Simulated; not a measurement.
The input, for the program:

```yaml
crystal:
  periodic: [false, false, false]
  atoms:
    - {symbol: B, position_ang: [0.570446, 0.000000, 0.820344]}
    - {symbol: Be, position_ang: [-0.699582, 0.000000, -0.779162]}
    - {symbol: H, position_ang: [0.136582, 0.000000, -1.832249]}
basis:
  gaussian: {orbitals: 6-31G}
magnetization: {spin_polarized: true, initial_magnetization: 0}
correlation: {method: ccsdt, electrons: all}
output: {forces: true}
```

```sh
$ dft run in.yaml --threads 1 --pin off --events-out ev --progress --plain --max-ram 2393MiB
```

(1) Roughly how long does this take on 1 thread of Arm Neoverse V1, shared host, and how much host memory?

```
459 factors; integrals over basis functions are off by at most 1.6e-7 eV
mean field evaluation 1: about -1078.0804 eV, gradient 8.0e0 eV
mean field evaluation 2: about -1078.0775 eV, gradient 8.0e0 eV
mean field evaluation 4: about -1079.4851 eV, gradient 1.5e0 eV
mean field evaluation 8: about -1079.5734 eV, gradient 1.9e-2 eV
mean field evaluation 16: about -1079.6960 eV, gradient 7.5e-1 eV
mean field evaluation 32: about -1079.9511 eV, gradient 5.5e-4 eV
mean field evaluation 64: about -1079.4587 eV, gradient 4.3e0 eV
mean field evaluation 96: about -1080.0047 eV, gradient 6.1e-2 eV
mean field evaluation 128: about -1079.6023 eV, gradient 4.6e-1 eV
mean field evaluation 160: about -1079.2447 eV, gradient 1.1e-1 eV
...
mean field -1080.00675125 eV, -39.6895160536 hartree, gradient 1.8e-6 eV, S^2 0.801712; 18 other end points of the search recorded, 0 dependent functions left out
determinant -1080.00675125 eV, -39.6895160536 hartree, with singles and doubles -1082.21216578 eV, -39.7705635427 hartree
determinant -1079.54827227 eV, -39.6726672619 hartree, with singles and doubles -1081.78086881 eV, -39.7547136714 hartree
determinant -1079.24499074 eV, -39.6615218710 hartree, with singles and doubles -1081.59445082 eV, -39.7478629364 hartree
determinant -1077.70895522 eV, -39.6050736069 hartree, with singles and doubles -1080.18853144 eV, -39.6961963523 hartree
determinant -1076.91261735 eV, -39.5758087302 hartree, with singles and doubles -1079.76269890 eV, -39.6805472952 hartree
determinant -1080.00675125 eV, -39.6895160536 hartree, with singles and doubles -1082.30367561 eV, -39.7739264669 hartree
determinant -1079.54827227 eV, -39.6726672619 hartree, with singles and doubles -1081.83724767 eV, -39.7567855562 hartree
determinant -1079.57339864 eV, -39.6735906389 hartree, with singles and doubles -1082.31560107 eV, -39.7743647195 hartree
reference -1080.00675125 eV, -39.6895160536 hartree; 5, 5 occupied and 15, 15 virtual orbitals, 459 factors
second order -1.36496445 eV of doubles, -0.00000000 eV of singles
...
cycle  38  -2.40669954 eV  change   -7.7e-7 eV  update   2.5e-7
cycle  39  -2.40669956 eV  change   -1.1e-8 eV  update   1.5e-7
cycle  40  -2.40669950 eV  change    5.3e-8 eV  update   9.6e-8
cycle  41  -2.40669944 eV  change    6.6e-8 eV  update   6.7e-8
cycle  42  -2.40669946 eV  change   -2.2e-8 eV  update   5.0e-8
cycle  43  -2.40669946 eV  change   -4.9e-9 eV  update   4.4e-8
cycle  44  -2.40669943 eV  change    3.3e-8 eV  update   4.1e-8
cycle   1  -2.40669946 eV  update   5.2e-8
cycle   2  -2.40669948 eV  change   -1.8e-8 eV  update   2.9e-8
cycle   3  -2.40669949 eV  change   -7.4e-9 eV  update   1.7e-8
the calculation of the forces begins
Total energy: -1082.41345074 eV, -39.7779606284 hartree
Atom 0 at     0.570446     0.000000     0.820344 Å, force    -0.327148    -0.000000     0.139252 eV/Å
Atom 1 at    -0.699582     0.000000    -0.779162 Å, force     0.321872     0.000000     0.704703 eV/Å
Atom 2 at     0.136582     0.000000    -1.832249 Å, force     0.005276    -0.000000    -0.843955 eV/Å
Dipole moment:    -0.190600     0.000000     0.087884 e Å
```

Forces (eV/Å):
```
B   -0.327  0.000  0.139
Be   0.322  0.000  0.705
H    0.005  0.000 -0.844
```

The T1 diagnostic is 0.142.

Results:

(1) 21 s wall and 0.19 GiB.
